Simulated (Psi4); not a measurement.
**triplet C4H7ClO at 4 levels**

Wanted: a comparison of 4 runs (UBLYP/6-31G*, UPBE/6-31G*, USVWN5/6-31G*, UTPSS/6-31G*) of triplet C4H7ClO. 

Program for the calculation: Psi4 1.11.

1 further run of the same task is left out (it didn't finish). Runs told in other sessions of the task aren't counted.

## 1. The system as given

C4H7ClO has 13 atoms, charge 0, and is taken as a triplet. SMILES of the parent species: `C=COCCCl`. Geometry: relaxed at PBE0-D4/def2-TZVP. This is one conformer, not always the lowest. That shape belongs to the parent species and isn't relaxed for this state.

Bond lengths: C1–C2 1.328 Å, C2–O3 1.347 Å, O3–C4 1.410 Å, C4–C5 1.508 Å, C5–Cl6 1.776 Å, C1–H7 1.081 Å, C1–H8 1.081 Å, C2–H9 1.084 Å, C4–H10 1.096 Å, C4–H11 1.096 Å, C5–H12 1.089 Å, C5–H13 1.089 Å. Some angles: C1–C2–O3 127.8°, C2–O3–C4 116.6°, O3–C4–C5 106.6°, C4–C5–Cl6 109.5°, C1–C2–H9 122.1°, O3–C2–H9 110.1°, C2–C1–H7 118.6°, C2–C1–H8 123.7°, O3–C4–H10 110.5°, O3–C4–H11 110.5°.

## 2. A single-point energy at UBLYP/6-31G(d) (spherical functions) (run 1)

Input file calc.py:

```python
import psi4

psi4.set_memory(2200000000)
psi4.set_num_threads(1)
psi4.core.set_output_file('output.dat', False)

mol = psi4.geometry("""
0 3
C      2.153940    -0.238330     0.567060
C      1.519120     0.786680     0.009150
O      0.213470     0.874840    -0.311790
C     -0.584410    -0.251350    -0.024760
C     -1.985660     0.087550    -0.468600
Cl    -3.061190    -1.287150    -0.140360
H      3.213270    -0.147440     0.761250
H      1.670210    -1.165790     0.841020
H      2.030720     1.705690    -0.254990
H     -0.564450    -0.472190     1.048720
H     -0.213600    -1.131510    -0.562690
H     -2.371250     0.949260     0.073940
H     -2.020180     0.289730    -1.537940
symmetry c1
""")

psi4.set_options({
    'basis': '6-31G*',
    'reference': 'uks',
    'puream': True,
    'e_convergence': 1e-09,
    'd_convergence': 1e-08,
    'scf_type': 'pk',
    'dft_radial_points': 99,
    'dft_spherical_points': 590,
    'maxiter': 100,
})

result, w = psi4.energy("BLYP", return_wfn=True)
psi4.oeprop(w, "QUADRUPOLE", "DIPOLE", "LOWDIN_CHARGES", title="BLYP")
print(f'BLYP energy: {result:.10f} Eh')
```

The run is started by

```console
$ python calc.py
```

output.dat:

```text
[...]
  Running in c1 symmetry.
[...]
  Nuclear repulsion =  277.781626051596788
[...]
  Multiplicity = 3
[...]
  Nalpha       = 29
  Nbeta        = 27
[...]
    Number of basis functions: 102
[...]
   @UKS iter   1:  -690.67954997335505    7.48290e-01   1.14084e-02 ADIIS/DIIS
[...]
   @UKS iter  17:  -691.71906992630420   -2.27374e-12   5.96654e-09 DIIS
[...]
   @S^2 Observed:                2.004726380E+00
[...]
    Orbital Energies [Eh]
    ---------------------
    Alpha Occupied:
       1A   -100.724249     2A    -18.846306     3A     -9.985167
       4A     -9.979494     5A     -9.930503     6A     -9.909694
       7A     -9.169412     8A     -7.003127     9A     -6.991567
      10A     -6.991365    11A     -0.990029    12A     -0.789614
      13A     -0.704574    14A     -0.663002    15A     -0.576262
      16A     -0.520254    17A     -0.457748    18A     -0.454507
      19A     -0.430412    20A     -0.382831    21A     -0.374968
      22A     -0.370822    23A     -0.332983    24A     -0.310456
      25A     -0.298741    26A     -0.258849    27A     -0.256009
      28A     -0.228455    29A     -0.018840
    Alpha Virtual:
[...]
  @UKS Final Energy:  -691.71906992630420
   => Energetics <=
    Nuclear Repulsion Energy =            277.7816260515967883
    One-Electron Energy =               -1499.7739701283298928
    Two-Electron Energy =                 591.4304331546404683
    DFT Exchange-Correlation Energy =     -61.1571590042114863
    Empirical Dispersion Energy =           0.0000000000000000
    VV10 Nonlocal Energy =                  0.0000000000000000
    Total Energy =                       -691.7190699263042006
  UHF NO Occupations:
  HONO-2 :   27  A 1.9989657
  HONO-1 :   28  A 1.0000000
[...]
 Multipole Moments:
 ------------------------------------------------------------------------------------
     Multipole            Electronic (a.u.)      Nuclear  (a.u.)        Total (a.u.)
 ------------------------------------------------------------------------------------
 L = 1.  Multiply by 2.5417464519 to convert [e a0] to [Debye]
 Dipole X            :         -8.9673434            9.1640743            0.1967309
 Dipole Y            :         -2.4888136            2.6145007            0.1256871
 Dipole Z            :         -0.9362012            0.9278683           -0.0083328
 Magnitude           :                                                    0.2336017
 L = 2.  Multiply by 1.3450342976 to convert [e a0^2] to [Debye ang]
 Quadrupole XX       :       -831.6348020          797.5291026          -34.1056994
 Quadrupole XY       :       -222.9165040          220.8231328           -2.0933711
[...]
```

Standard output:

```text
BLYP energy: -691.7190699263 Eh
```

It took 2 min on 1 thread of Intel Xeon Platinum 8259CL at 2.50GHz (Skylake/Cascade Lake), shared host; peak memory 1 GiB.

## 3. Energy and gradient at UPBE/6-31G(d) (spherical functions) (run 2)

Input file c4h7clo.xyz:

```xyz
13
C4H7ClO
C      2.153940    -0.238330     0.567060
C      1.519120     0.786680     0.009150
O      0.213470     0.874840    -0.311790
C     -0.584410    -0.251350    -0.024760
C     -1.985660     0.087550    -0.468600
Cl    -3.061190    -1.287150    -0.140360
H      3.213270    -0.147440     0.761250
H      1.670210    -1.165790     0.841020
H      2.030720     1.705690    -0.254990
H     -0.564450    -0.472190     1.048720
H     -0.213600    -1.131510    -0.562690
H     -2.371250     0.949260     0.073940
H     -2.020180     0.289730    -1.537940
```

Input file calc.py:

```python
import psi4

psi4.set_memory(2200000000)
psi4.set_num_threads(1)
psi4.core.set_output_file('c4h7clo.out', False)

with open('c4h7clo.xyz') as f:
    atoms = ''.join(f.readlines()[2:])
geom = psi4.geometry('0 3\n' + atoms + 'symmetry c1\nno_reorient\nno_com')

psi4.set_options({
    'reference': 'uks',
    'puream': True,
    'e_convergence': 1e-09,
    'd_convergence': 1e-08,
    'scf_type': 'pk',
    'dft_radial_points': 99,
    'dft_spherical_points': 590,
    'maxiter': 100,
})

e_tot, wfn = psi4.gradient("pbe/6-31G*", return_wfn=True)
psi4.oeprop(wfn, "LOWDIN_CHARGES", "QUADRUPOLE", "MULLIKEN_CHARGES")
print('gradient / Eh bohr^-1')
print(e_tot.np.round(6))
print(f'energy = {wfn.energy():.10f} Eh')
```

The run is started by

```console
$ python calc.py
```

c4h7clo.out:

```text
[...]
  Running in c1 symmetry.
[...]
  Nuclear repulsion =  277.781626051596788
[...]
  Multiplicity = 3
[...]
  Nalpha       = 29
  Nbeta        = 27
[...]
    Number of basis functions: 102
[...]
   @UKS iter   1:  -690.36461429634960    7.30003e-01   1.09665e-02 DIIS/ADIIS
[...]
   @UKS iter  17:  -691.34560670460326   -2.61480e-12   6.61668e-09 DIIS
[...]
   @S^2 Observed:                2.005146539E+00
[...]
  @UKS Final Energy:  -691.34560670460326
   => Energetics <=
    Nuclear Repulsion Energy =            277.7816260515967883
    One-Electron Energy =               -1499.7054472642096243
    Two-Electron Energy =                 591.3333945743320328
    DFT Exchange-Correlation Energy =     -60.7551800663224171
    Empirical Dispersion Energy =           0.0000000000000000
    VV10 Nonlocal Energy =                  0.0000000000000000
    Total Energy =                       -691.3456067046032558
  UHF NO Occupations:
  HONO-2 :   27  A 1.9988067
  HONO-1 :   28  A 1.0000000
[...]
  -Total Gradient:
     Atom            X                  Y                   Z
    ------   -----------------  -----------------  -----------------
       1       -0.079196029398     0.142191913676    -0.075460087360
       2        0.051620600875    -0.156873453509     0.075470551867
       3        0.019561174017    -0.001813436370     0.005012840048
       4        0.003325052796     0.003598093022    -0.000749038338
       5        0.000323834085    -0.000816395966     0.000390529291
       6        0.008122161397     0.009441515023    -0.002091657488
       7       -0.006196672287     0.002791121444    -0.002500675494
       8       -0.000740355340     0.006933251150    -0.002996750131
       9       -0.000300040674    -0.004666184828     0.001838088239
      10        0.001984982055     0.002141843335    -0.006678184601
      11       -0.000262084198     0.006340007392     0.003584576164
      12        0.002048103516    -0.006835134286    -0.003301992780
[...]
 Multipole Moments:
 ------------------------------------------------------------------------------------
     Multipole            Electronic (a.u.)      Nuclear  (a.u.)        Total (a.u.)
 ------------------------------------------------------------------------------------
 L = 1.  Multiply by 2.5417464519 to convert [e a0] to [Debye]
 Dipole X            :         79.5324826          -79.3114464            0.2210362
 Dipole Y            :         23.8372429          -23.7118677            0.1253753
 Dipole Z            :          7.5825202           -7.5854174           -0.0028972
 Magnitude           :                                                    0.2541345
 L = 2.  Multiply by 1.3450342976 to convert [e a0^2] to [Debye ang]
 Quadrupole XX       :       -942.8092302          908.3563397          -34.4528905
 Quadrupole XY       :       -256.3332958          253.9778301           -2.3554657
[...]
  Mulliken Charges: (a.u.)
   Center  Symbol    Alpha    Beta     Spin     Total
       1     C     3.73037  2.64341  1.08697 -0.37378
       2     C     3.41159  2.57551  0.83608  0.01290
       3     O     4.27806  4.05957  0.21849 -0.33763
       4     C     3.03010  3.05021 -0.02010 -0.08031
       5     C     3.22086  3.22139 -0.00052 -0.44225
       6    CL     8.52362  8.52357  0.00005 -0.04718
       7     H     0.38978  0.44586 -0.05608  0.16437
       8     H     0.39226  0.44770 -0.05544  0.16004
       9     H     0.40611  0.45747 -0.05136  0.13643
      10     H     0.41984  0.39901  0.02082  0.18115
      11     H     0.41986  0.39901  0.02085  0.18113
[...]
```

The script printed:

```text
gradient / Eh bohr^-1
[[-0.079196  0.142192 -0.07546 ]
 [ 0.051621 -0.156873  0.075471]
 [ 0.019561 -0.001813  0.005013]
 [ 0.003325  0.003598 -0.000749]
 [ 0.000324 -0.000816  0.000391]
 [ 0.008122  0.009442 -0.002092]
 [-0.006197  0.002791 -0.002501]
 [-0.00074   0.006933 -0.002997]
 [-0.0003   -0.004666  0.001838]
 [ 0.001985  0.002142 -0.006678]
 [-0.000262  0.00634   0.003585]
 [ 0.002048 -0.006835 -0.003302]
 [-0.000298 -0.002428  0.007478]]
energy = -691.3456067046 Eh
```

Wall time 2.6 min (1 thread of Intel Xeon Platinum 8259CL at 2.50GHz (Skylake/Cascade Lake), shared host); peak memory 1 GiB.

Run 3 isn't shown in full; the table further down has it.

## 4. Energy and gradient at UTPSS/6-31G(d) (spherical functions) (run 4)

Input file job.py:

```python
import psi4

psi4.set_memory('2200 MB')
psi4.set_num_threads(1)
psi4.core.set_output_file('psi4.out', False)

molecule = psi4.geometry("""
0 3
C      2.153940    -0.238330     0.567060
C      1.519120     0.786680     0.009150
O      0.213470     0.874840    -0.311790
C     -0.584410    -0.251350    -0.024760
C     -1.985660     0.087550    -0.468600
Cl    -3.061190    -1.287150    -0.140360
H      3.213270    -0.147440     0.761250
H      1.670210    -1.165790     0.841020
H      2.030720     1.705690    -0.254990
H     -0.564450    -0.472190     1.048720
H     -0.213600    -1.131510    -0.562690
H     -2.371250     0.949260     0.073940
H     -2.020180     0.289730    -1.537940
symmetry c1
""")

options = {'basis': '6-31G*', 'reference': 'uks', 'puream': True, 'e_convergence': 1e-09, 'd_convergence': 1e-08, 'scf_type': 'pk', 'dft_radial_points': 99, 'dft_spherical_points': 590, 'maxiter': 100}
psi4.set_options(options)

energy_value, wavefunction = psi4.gradient("tpss", return_wfn=True)
psi4.oeprop(wavefunction, "QUADRUPOLE", "DIPOLE", "MAYER_INDICES")
print('gradient / Eh bohr^-1')
print(energy_value.np.round(6))
print(f'energy = {wavefunction.energy():.10f} Eh')
for k, v in sorted(psi4.core.scalar_variables().items()):
    print(f'{k:45s} {v:18.10f}')
```

The run is started by

```console
$ python job.py
```

psi4.out:

```text
[...]
  Running in c1 symmetry.
[...]
  Nuclear repulsion =  277.781626051596788
[...]
  Multiplicity = 3
[...]
  Nalpha       = 29
  Nbeta        = 27
[...]
    Number of basis functions: 102
[...]
   @UKS iter   1:  -690.97434590263333    6.07817e-01   1.04541e-02 DIIS/ADIIS
[...]
   @UKS iter  18:  -691.89372309248665   -6.82121e-13   4.95439e-09 DIIS
[...]
   @S^2 Observed:                2.007373456E+00
[...]
    Orbital Energies [Eh]
    ---------------------
    Alpha Occupied:
       1A   -100.982777     2A    -18.953007     3A    -10.065211
       4A    -10.060663     5A    -10.011056     6A     -9.992220
       7A     -9.236520     8A     -7.017853     9A     -7.006222
      10A     -7.005992    11A     -1.017725    12A     -0.812985
      13A     -0.730056    14A     -0.686802    15A     -0.596210
      16A     -0.538764    17A     -0.472462    18A     -0.469807
      19A     -0.444333    20A     -0.397346    21A     -0.386897
      22A     -0.383054    23A     -0.344941    24A     -0.325827
      25A     -0.307650    26A     -0.270241    27A     -0.267726
      28A     -0.244574    29A     -0.032966
    Alpha Virtual:
[...]
  @UKS Final Energy:  -691.89372309248665
   => Energetics <=
    Nuclear Repulsion Energy =            277.7816260515967883
    One-Electron Energy =               -1499.7913425993642704
    Two-Electron Energy =                 591.4609772979051741
    DFT Exchange-Correlation Energy =     -61.3449838426243446
    Empirical Dispersion Energy =           0.0000000000000000
    VV10 Nonlocal Energy =                  0.0000000000000000
    Total Energy =                       -691.8937230924866526
  UHF NO Occupations:
  HONO-2 :   27  A 1.9983419
  HONO-1 :   28  A 1.0000000
[...]
  -Total Gradient:
     Atom            X                  Y                   Z
    ------   -----------------  -----------------  -----------------
       1       -0.082522160063     0.148472608318    -0.078754595376
       2        0.048333326050    -0.164166106639     0.077735166500
       3        0.021605715428    -0.003768600414     0.006256302481
       4        0.002956384065     0.012195833455    -0.004343640809
       5        0.000489814988    -0.008841830012     0.003712510409
       6        0.009453961415     0.011298276613    -0.002562120293
       7       -0.003210495421     0.002924879202    -0.001902296523
       8       -0.001944240975     0.004345696455    -0.002202188742
       9        0.001381628559    -0.001588491111     0.000947011516
      10        0.001823379836     0.000841287990    -0.002731966452
      11        0.000813443653     0.002714900510     0.001850725150
      12        0.000958922313    -0.003249053561    -0.001543408365
[...]
 Multipole Moments:
 ------------------------------------------------------------------------------------
     Multipole            Electronic (a.u.)      Nuclear  (a.u.)        Total (a.u.)
 ------------------------------------------------------------------------------------
 L = 1.  Multiply by 2.5417464519 to convert [e a0] to [Debye]
 Dipole X            :         -8.8921004            9.1640743            0.2719739
 Dipole Y            :         -2.4837222            2.6145007            0.1307785
 Dipole Z            :         -0.9218782            0.9278683            0.0059901
 Magnitude           :                                                    0.3018422
 L = 2.  Multiply by 1.3450342976 to convert [e a0^2] to [Debye ang]
 Quadrupole XX       :       -831.1418378          797.5291026          -33.6127352
 Quadrupole XY       :       -222.9381600          220.8231328           -2.1150272
[...]
```

The script printed:

```text
gradient / Eh bohr^-1
[[-8.25220e-02  1.48473e-01 -7.87550e-02]
 [ 4.83330e-02 -1.64166e-01  7.77350e-02]
 [ 2.16060e-02 -3.76900e-03  6.25600e-03]
 [ 2.95600e-03  1.21960e-02 -4.34400e-03]
 [ 4.90000e-04 -8.84200e-03  3.71300e-03]
 [ 9.45400e-03  1.12980e-02 -2.56200e-03]
 [-3.21000e-03  2.92500e-03 -1.90200e-03]
 [-1.94400e-03  4.34600e-03 -2.20200e-03]
 [ 1.38200e-03 -1.58800e-03  9.47000e-04]
 [ 1.82300e-03  8.41000e-04 -2.73200e-03]
 [ 8.13000e-04  2.71500e-03  1.85100e-03]
 [ 9.59000e-04 -3.24900e-03 -1.54300e-03]
 [-1.45000e-04 -1.17400e-03  3.53500e-03]]
energy = -691.8937230925 Eh
CURRENT ENERGY                                   -691.8937230925
CURRENT REFERENCE ENERGY                         -691.8937230925
DD SOLVATION ENERGY                                 0.0000000000
DFT FUNCTIONAL TOTAL ENERGY                      -691.8937230925
DFT TOTAL ENERGY                                 -691.8937230925
DFT VV10 ENERGY                                     0.0000000000
DFT XC ENERGY                                     -61.3449838426
GRID ELECTRONS ALPHA                               28.9999991019
GRID ELECTRONS BETA                                26.9999990360
GRID ELECTRONS TOTAL                               55.9999981379
NUCLEAR REPULSION ENERGY                          277.7816260516
ONE-ELECTRON ENERGY                             -1499.7913425994
PCM POLARIZATION ENERGY                             0.0000000000
PE ENERGY                                           0.0000000000
SCF ITERATION ENERGY                             -691.8937230925
SCF ITERATIONS                                     18.0000000000
SCF TOTAL ENERGY                                 -691.8937230925
TWO-ELECTRON ENERGY                               591.4609772979
XC GRID RADIAL POINTS                              99.0000000000
XC GRID SPHERICAL POINTS                          590.0000000000
XC GRID TOTAL POINTS                           704544.0000000000
```

Wall time 6.9 min (1 thread of Intel Xeon Platinum 8259CL at 2.50GHz (Skylake/Cascade Lake), shared host); peak memory 1.1 GiB.

## 5. Overview of the runs

| run | level | task | energy (Eh) | dipole moment (D) | HOMO energy (eV) | ⟨S²⟩ | wall time |
| --- | --- | --- | --- | --- | --- | --- | --- |
| 1 | UBLYP/6-31G* (spherical functions) | energy | -691.719070 | 0.59 | -0.51 | 2.005 | 2 min |
| 2 | UPBE/6-31G* (spherical functions) | gradient | -691.345607 | 0.65 | -0.74 | 2.005 | 2.6 min |
| 3 | USVWN5/6-31G* (spherical functions) | gradient | -688.326511 | 0.54 | -0.66 | 2.003 | 86 s |
| 4 | UTPSS/6-31G* (spherical functions) | gradient | -691.893723 | 0.77 | -0.90 | 2.007 | 6.9 min |

## 6. Results

| quantity | value |
| --- | --- |
| run 4: total energy | -691.89372 Eh |
| run 4: dipole moment | 0.77 D |
| run 4: HOMO energy (highest over α and β) | -0.90 eV |
| run 4: ⟨S²⟩ | 2.007 |
| run 4: largest force on an atom | 9.665 eV/Å |

The dipole moment (its size) runs from 0.54 D (USVWN5/6-31G*) to 0.77 D (UTPSS/6-31G*). Totals of different functionals can't be ranked against each other. All runs together took 13 min, the longest 6.9 min.
